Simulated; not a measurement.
Input for the program: R-CCSD(T)/aug-cc-pV(D+d)Z on H2O (SMILES O) with ghost functions. Files ending in .json are basis or fitting sets from the Basis Set Exchange.

Input:
```yaml
crystal:
  periodic: [false, false, false]
  atoms:
    - {symbol: O, position_ang: [-0.05164859, -0.78769725, 3.15028251]}
    - {symbol: H, position_ang: [0.53352863, -0.14097364, 3.55819322]}
    - {symbol: H, position_ang: [-0.66421569, -0.26450620, 2.61763781]}
basis:
  gaussian:
    orbitals: aug-cc-pV_D+d_Z.json
    ghost_atoms:
      - {symbol: C, position_ang: [-1.51545864, 1.37846351, 0.75122853]}
      - {symbol: C, position_ang: [-0.56332081, 0.70776336, 0.43583967]}
      - {symbol: Si, position_ang: [0.87950428, -0.31372284, -0.05537086]}
      - {symbol: H, position_ang: [-2.35654803, 1.97344578, 1.01763644]}
      - {symbol: H, position_ang: [0.53573615, -1.74234411, 0.06396102]}
      - {symbol: H, position_ang: [1.20314508, 0.01137719, -1.46203965]}
      - {symbol: H, position_ang: [2.02923032, 0.02806532, 0.80506116]}
magnetization: {spin_polarized: false}
correlation: {method: ccsd_t, electrons: outside_noble_gas}
scf: {lower_state_search: off}
```

### Question
What total energy does the run end on?

### Answer
-76.2748 hartree (reference determinant -76.0412, T1 diagnostic 0.012).

### Question
How many basis functions does it have, and what does it roughly cost on one machine?

### Answer
155 functions; roughly 11 core-seconds.
